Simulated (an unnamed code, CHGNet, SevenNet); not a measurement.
## Lattice parameter a of antifluorite Na2Se at several levels of theory

No measured value is used here.

```tsv
level (code)	value (Å)
CHGNet 0.3.0	6.856
SevenNet-l3i5	6.845
LDA (unnamed code)	6.644
PBE (unnamed code)	6.849
PBEsol (unnamed code)	6.772
PBE-D3(BJ) (unnamed code)	6.707
r²SCAN (unnamed code)	6.783
r²SCAN+rVV10 (unnamed code)	6.751
```

Cutoffs differ between the levels. The unnamed code's density-functional and Hartree–Fock values are scalar-relativistic unless marked +SOC, with PAW data made under PBE.

Machine-learned potentials (CHGNet 0.3.0, SevenNet-l3i5) are trained on DFT data: a solid inside that data is no test of them.

The unnamed code is a program for electronic structure.
